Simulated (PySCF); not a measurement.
Several orderings of computed values.

All species are isolated and taken at one optimised geometry, non-relativistic unless stated. Electronic properties by PySCF.

The conformers computed, where there is a choice (atom-mapped SMILES and torsion angles):
- `[CH3:1][O:2][CH:3]([C:4]#[N:5])[O:6][CH3:7]`: C1–O2–C3–C4 -173°, O2–C3–O6–C7 -174°
- `[CH:1]#[C:2][C:3](=[O:4])[C:5](=[CH2:6])[CH:7]=[O:8]`: C2–C3–C5–C6 0°, C3–C5–C7–O8 180°
- `[H]/[N:1]=[CH:2]\[CH2:3][CH2:4][C:5](=[O:6])[OH:7]`: N1–C2–C3–C4 -117°, C2–C3–C4–C5 70°, C3–C4–C5–O6 36°, H–O7–C5–C4 -179°
- `[CH2:1]=[N:2][CH2:3][O:4][C:5]([CH3:6])=[O:7]`: C1–N2–C3–O4 5°, N2–C3–O4–C5 -94°, C3–O4–C5–C6 178°

Problem. Rank by HOMO energy, highest first (CAM-B3LYP/def2-SVPD at GFN2-xTB geometries).
A. `C=C(C=O)C(C#C)=O`
B. `COC(C#N)OC`
C. `c1cc2occc2o1`
D. `[H]/N=C\CCC(=O)O`
E. `C#CC1=C[SiH2][C@@H]1C`

Solution. C (-7.30 eV), E (-8.33 eV), D (-8.87 eV), A (-9.16 eV), B (-10.04 eV).

Problem. By how much do the two ends of that ranking differ?

Solution. By 2.74 eV, between `c1cc2occc2o1` and `COC(C#N)OC`.

Problem. Rank by static isotropic polarisability, highest first (CAM-B3LYP/def2-SVPD at GFN2-xTB geometries).
A. `C=CC#N`
B. `C#CC(=O)C(=C)C=O`
C. `c12c(occ1)cco2`
D. `[H]/N=C\CCC(=O)O`
E. `[SiH3]c1ccccc1`

Solution. E (93.9 au), B (73.9 au), C (70.8 au), D (61.8 au), A (40.7 au).

Problem. Rank by smallest rotational constant, highest first (GFN2-xTB).
A. `C=CC#N`
B. `[C-]#[N+]C=C`
C. `[H]/N=C\CCC(=O)O`
D. `C#CC(=O)C(=C)C=O`
E. `C=NCOC(C)=O`
F. `c1(F)csc(C#N)p1`
G. `COC(C#N)OC`

Solution. B (4.989 GHz), A (4.618 GHz), E (1.660 GHz), C (1.573 GHz), G (1.453 GHz), D (1.058 GHz), F (0.817 GHz).

Problem. Give the two extremes of that set in cm⁻¹.

Solution. `N#Cc1pc(F)cs1`: 0.0273 cm⁻¹; `[C-]#[N+]C=C`: 0.1664 cm⁻¹.

Problem. Rank by lowest singlet excitation, highest first (TDDFT CAM-B3LYP/def2-SVPD at GFN2-xTB geometries).
A. `C1=CC2=C(C=CO2)O1`
B. `C=CC#N`
C. `C#CC(=O)C(=C)C=O`
D. `[SiH3]c1ccccc1`
E. `COC(C#N)OC`
F. `[H]/N=C\CCC(=O)O`

Solution. E (7.58 eV), B (6.48 eV), D (5.45 eV), A (5.33 eV), F (5.19 eV), C (3.36 eV).

Problem. Give the two extremes of that set as wavelengths.

Solution. `C#CC(=O)C(=C)C=O`: 369 nm; `COC(C#N)OC`: 164 nm.

Problem. Rank by lowest triplet excitation (Tamm–Dancoff), highest first (TDA CAM-B3LYP/def2-SVPD at GFN2-xTB geometries).
A. `C=CC#N`
B. `[SiH3]c1ccccc1`
C. `C#CC(=O)C(=C)C=O`
D. `COC(OC)C#N`
E. `[H]/N=C\CCC(=O)O`
F. `C#CC1=C[SiH2][C@@H]1C`

Solution. D (6.40 eV), E (4.37 eV), B (4.11 eV), A (3.78 eV), F (3.38 eV), C (2.93 eV).

Problem. Give the two extremes of that set in kJ/mol.

Solution. `C#CC(=O)C(=C)C=O`: 283 kJ/mol; `COC(C#N)OC`: 617 kJ/mol.

Problem. Rank by dipole moment, highest first (CAM-B3LYP/def2-SVPD at GFN2-xTB geometries).
A. `C#CC1=C[SiH2][C@@H]1C`
B. `C=CC#N`
C. `[SiH3]c1ccccc1`
D. `[H]/N=C\CCC(=O)O`
E. `C1=CC2=C(C=CO2)O1`
F. `C#CC(=O)C(=C)C=O`
G. `C=NCOC(C)=O`

Solution. F (4.33 D), B (4.05 D), D (3.07 D), G (2.64 D), C (0.66 D), A (0.26 D), E (0.00 D).

Problem. Give the two extremes of that set in atomic units.

Solution. `c1cc2occc2o1`: 0.00 au; `C#CC(=O)C(=C)C=O`: 1.70 au.

Timing: 10 timed runs behind this (inputs of 7 to 15 atoms) needed 4.4 to 85 s of wall time each (median 59 s), on one thread of various AMD EPYC, Arm Neoverse and Intel Xeon processors (where recorded). Of these: TDDFT CAM-B3LYP/def2-SVPD (8 runs, 7 to 15 atoms), 5.4 to 85 s each; TDDFT B3LYP/def2-SVPD (9 atoms), 65 s. The times give a sense of scale, and aren't a controlled comparison. Some hosts were shared with other jobs, which can slow a run.
